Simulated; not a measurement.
# SiH4F radical: a reaction over two bond lengths

The runs use an electronic-structure code; UKS r2SCAN-D4/def2-SVP.

**1. Reference: SiH4F radical by itself**

Input file input.yaml:

```yaml
crystal:
  periodic: [false, false, false]
  atoms:
    - { symbol: F, position_ang: [-1.033262, -0.187255, -0.849709] }
    - { symbol: Si, position_ang: [0.481103, 0.093027, 0.386493] }
    - { symbol: H, position_ang: [-1.917888, -0.36704, -1.546604] }
    - { symbol: H, position_ang: [0.570927, 1.560715, 0.673765] }
    - { symbol: H, position_ang: [1.719406, -0.409062, -0.291089] }
    - { symbol: H, position_ang: [0.179714, -0.690485, 1.627144] }
magnetization:
  spin_polarized: true
  initial_magnetization: 1
basis:
  gaussian: { orbitals: def2-SVP }
hamiltonian:
  xc: r2scan
  dispersion: d4
output:
  forces: true
relax:
  f_tol: 0.02
  max_steps: 120
  constraints: [{ distance: [0, 2] }, { distance: [0, 1] }]
  escape_saddle: false
```

Started as:

```bash
$ dft run input.yaml --threads 1 --pin off --max-ram 2560MiB --backend cpu --events-out ev --progress --plain --runs-dir out
```

What time and memory should one allow on 1 thread of Intel Xeon 6975P-C (Granite Rapids), shared host?

About 6.2 s, with a peak of 0.17 GiB.
